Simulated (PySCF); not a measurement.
Unrelated species, one level of theory. The calculation used TDDFT PBE0/def2-SVPD, vertical, gas phase, core orbitals frozen in the response (PySCF). Geometries: GFN2-xTB; one conformer of each isolated species. Triplets are in the Tamm–Dancoff approximation.

Question: Rank by computed lowest singlet excitation energy, lowest first.
A. `n1c(Cl)cc(nn1)C(=O)C` (C5H4ClN3O)
B. `C=CC(=O)N(C)C` (C5H9NO)
C. `FC(F)=C(F)Cl` (C2ClF3)
D. `CO` (CH4O)
E. `CCC[SiH2]F` (C3H9FSi)
F. `CN(C)/C=C/C=O` (C5H9NO)
G. `CC#CPCC(F)(F)F` (C5H6F3P)
H. `C=C(CC)C(N)=O` (C5H9NO)

Answer: A (2.99 eV), F (3.90 eV), B (4.61 eV), H (4.85 eV), G (5.41 eV), C (5.92 eV), D (6.93 eV), E (7.47 eV).

```
            SMILES  S1 (eV)  T1 (eV)  LUMO (eV)  α (au)  HOMO (eV)    S1 mainly
CC(=O)c1cc(Cl)nnn1     2.99     2.40      -3.17    94.8      -7.66    H→L (98%)
     CN(C)/C=C/C=O     3.90     3.04      -0.89    81.8      -6.18  H-1→L (96%)
     C=CC(=O)N(C)C     4.61     3.84      -0.95    74.4      -6.98  H-1→L (93%)
     C=C(CC)C(N)=O     4.85     3.99      -0.87    72.4      -7.42    H→L (90%)
    CC#CPCC(F)(F)F     5.41     4.75      -0.22    89.6      -7.12    H→L (90%)
      FC(F)=C(F)Cl     5.92     4.33      -0.09    41.9      -7.75  H→L+1 (95%)
                CO     6.93     6.59       0.59    20.7      -7.99    H→L (97%)
        CCC[SiH2]F     7.47     7.08       0.31    63.4      -8.57    H→L (98%)
```

H and L stand for HOMO and LUMO.

Mean S1 by what the SMILES shows (count): single bonds only 7.20 eV (2); a double or triple bond but no aromatic ring 4.94 eV (5).

- `CC(=O)c1cc(Cl)nnn1`: Löwdin shares by element: HOMO nitrogen 85%, carbon 5% or more; LUMO carbon 31% or more, nitrogen 16% or more, oxygen 14% (atoms not listed hold the other 39%).
- `CN(C)/C=C/C=O`: Löwdin shares by element: HOMO carbon 40% or more, nitrogen 24%, oxygen 14% (atoms not listed hold the other 22%); LUMO carbon 45% or more, oxygen 17%, nitrogen 13% (atoms not listed hold the other 25%).
- `C=CC(=O)N(C)C`: Löwdin shares by element: HOMO nitrogen 42%, oxygen 26%, carbon 13% or more (atoms not listed hold the other 19%); LUMO carbon 68% or more, oxygen 10% (atoms not listed hold the other 22%).
- `C=C(CC)C(N)=O`: Löwdin shares by element: HOMO oxygen 61%, carbon 19% or more, nitrogen 6%; LUMO carbon 64% or more, oxygen 12% (atoms not listed hold the other 25%).
- `CC#CPCC(F)(F)F`: Löwdin shares by element: HOMO carbon 50% or more, phosphorus 35%; LUMO carbon 43% or more, phosphorus 30% (atoms not listed hold the other 27%).
- `FC(F)=C(F)Cl`: Löwdin shares by element: HOMO carbon 52%, chlorine 21%, fluorine 9% or more (atoms not listed hold the other 18%); LUMO carbon 63%, chlorine 12%, fluorine 9% or more (atoms not listed hold the other 16%).
- `CO`: Löwdin shares by element: HOMO oxygen 66%, carbon 16%, hydrogen 14% or more; LUMO oxygen 32%, carbon 30%, hydrogen 28% or more.
- `CCC[SiH2]F`: Löwdin shares by element: HOMO carbon 52%, silicon 21% (atoms not listed hold the other 28%); LUMO silicon 41%, hydrogen 28% or more, fluorine 11% (atoms not listed hold the other 20%).

Run times: 8 timed runs behind this (TDDFT PBE0/def2-SVPD; inputs of 6 to 16 atoms) took 2.3 s to 1.7 min of wall time each (median 33 s), on one thread of Arm Neoverse V1 or Arm Neoverse V2 (where recorded). Some hosts were shared with other jobs.
